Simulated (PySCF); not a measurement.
**SiH2F (SMILES F[SiH2]): NEVPT2(13,10)/STO-3G**

Aim: the vertical ionisation energy of SiH2F at NEVPT2(13,10)/STO-3G, from 2 runs. Input form: a Python script.

The calculation is run with PySCF 2.14.0.

8 further runs of the same task are left out: 8 set aside as unsound or not needed.

**1. The structure to begin with**

SiH2F has 4 atoms, charge 0, and is taken as a doublet. SMILES: `F[SiH2]`. The shape is that of a GFN2-xTB optimisation.

Bond lengths: F1–Si2 1.621 Å, Si2–H3 1.448 Å, Si2–H4 1.448 Å. Angles: F1–Si2–H3 104.7°, F1–Si2–H4 104.7°, H3–Si2–H4 120.2°.

**2. A single-point energy at NEVPT2(13,10)/STO-3G**

File run.py:

```python
import numpy
from pyscf import gto, scf, mp, mcscf, mrpt

mol = gto.M(
    atom='''
F    1.205590   0.647540  -0.425510
Si  -0.122150  -0.264920  -0.246870
H   -1.219930   0.678520  -0.261640
H    0.136490  -1.061140   0.934020
''',
    max_memory=1860,
    spin=1,
    charge=0,
    verbose=3,
    basis='sto-3g',
)

calc0 = mol.ROHF()
calc0.conv_tol = 1e-10
calc0.kernel()
if not calc0.converged:
    calc0 = calc0.newton().run(calc0.mo_coeff, calc0.mo_occ)

pt = mp.MP2(scf.addons.convert_to_uhf(calc0)).run()
noons, natorbs = mcscf.addons.make_natural_orbitals(pt)
print('natural occupations', numpy.round(noons[:40], 4))
cas = mcscf.CASSCF(calc0, 10, 13)
cas.fix_spin_(ss=0.75)
cas.natorb = True
cas.kernel(natorbs)
e_pt2 = mrpt.NEVPT(cas).kernel()
etot = cas.e_tot + e_pt2
print('Final energy', etot)
```

Command:

```console
$ OMP_NUM_THREADS=1 python run.py
```

Output:

```text
converged SCF energy = -384.749723562334
E(UMP2) = -384.798397170402  E_corr = -0.0486736080676601
E(SCS-UMP2) = -384.803162728864  E_corr = -0.0534391665299477
natural occupations [2.     2.     2.     1.9999 1.9998 1.9998 1.9996 1.9976 1.9952 1.9926
 1.9881 1.9831 1.0034 0.0178 0.0126 0.0106]
CASSCF energy = -384.817250950015
CASCI E = -384.817250950015  E(CI) = -43.5435242572646  S^2 = 0.7500000
Sr    (-1)',   E = -0.00000000000000
Si    (+1)',   E = -0.00043518327338
Sijrs (0)  ,   E = 0.00000000000000
Sijr  (+1) ,   E = -0.00000000000000
Srsi  (-1) ,   E = -0.00000000000000
Srs   (-2) ,   E = 0.00000000000000
Sij   (+2) ,   E = -0.00199005873692
Sir   (0)' ,   E = -0.00000000000000
Nevpt2 Energy = -0.002425242010299
Final energy -384.81967619202544
```

It took 18 s on 1 thread of Arm Neoverse V2, shared host; peak memory 0.16 GiB.

**3. The singlet cation, same level**

File input.py:

```python
import numpy
from pyscf import gto, scf, mp, mcscf, mrpt

mol = gto.M(
    atom='''
F      2.278235     1.223673    -0.804097
Si    -0.230830    -0.500626    -0.466517
H     -2.305334     1.282217    -0.494428
H      0.257929    -2.005264     1.765042
''',
    unit='bohr',
    max_memory=1860,
    spin=0,
    charge=1,
    basis='sto-3g',
    verbose=3,
)

mf = mol.RHF()
mf.conv_tol = 1e-10
mf.kernel()
if not mf.converged:
    mf = mf.newton().run(mf.mo_coeff, mf.mo_occ)

pt = mp.MP2(scf.addons.convert_to_uhf(mf)).run()
noons, natorbs = mcscf.addons.make_natural_orbitals(pt)
print('natural occupations', numpy.round(noons[:40], 4))
cas = mcscf.CASSCF(mf, 10, 12)
cas.fix_spin_(ss=0.0)
cas.natorb = True
cas.kernel(natorbs)
e_pt2 = mrpt.NEVPT(cas).kernel()
energy = cas.e_tot + e_pt2
print('E = %.10f Eh' % energy)
```

Command:

```console
$ OMP_NUM_THREADS=1 python input.py
```

Output:

```text
converged SCF energy = -384.531106913368
E(UMP2) = -384.606576734238  E_corr = -0.075469820869592
E(SCS-UMP2) = -384.611517269267  E_corr = -0.0804103558989893
natural occupations [2.     2.     1.9999 1.9998 1.9998 1.9998 1.9993 1.9968 1.99   1.9843
 1.9787 1.9664 0.0389 0.0215 0.0127 0.0121]
CASSCF energy = -384.635841727655
CASCI E = -384.635841727655  E(CI) = -43.3439041108055  S^2 = 0.0000000
Sr    (-1)',   E = -0.00000000000000
Si    (+1)',   E = -0.00048541047583
Sijrs (0)  ,   E = 0.00000000000000
Sijr  (+1) ,   E = -0.00000000000000
Srsi  (-1) ,   E = -0.00000000000000
Srs   (-2) ,   E = 0.00000000000000
Sij   (+2) ,   E = -0.00233354312718
Sir   (0)' ,   E = -0.00000000000000
Nevpt2 Energy = -0.002818953603008
E = -384.6386606813 Eh
```

Run time: 25 s. Hardware: 1 thread of Arm Neoverse V2, shared host; peak memory 0.16 GiB.

**4. Summary of results**

Level: NEVPT2(13,10)/STO-3G.

```
                                                    quantity          value
                                 doublet SiH2F: total energy  -384.81968 Eh
         doublet SiH2F: dipole moment (Hartree–Fock density)         1.54 D
                                singlet cation: total energy  -384.63866 Eh
         singlet cation: HOMO energy (Hartree–Fock orbitals)      -19.32 eV
         singlet cation: LUMO energy (Hartree–Fock orbitals)       -5.46 eV
       singlet cation: HOMO–LUMO gap (Hartree–Fock orbitals)       13.87 eV
vertical ionisation energy (to the singlet cation), in doubt       4.926 eV
```

In words: The vertical ionisation energy comes to 4.93 eV (475 kJ/mol). Only the singlet of the ionised species was computed; a triplet could lie lower. In a minimal basis such a difference can be off by several eV, whatever the method. Mulliken charges (doublet SiH2F) of the mean-field density run from -0.33 on F1 to +0.66 on Si2; they depend strongly on the basis. Mulliken charges (singlet cation) of the mean-field density run from -0.17 on F1 to +1.14 on Si2.
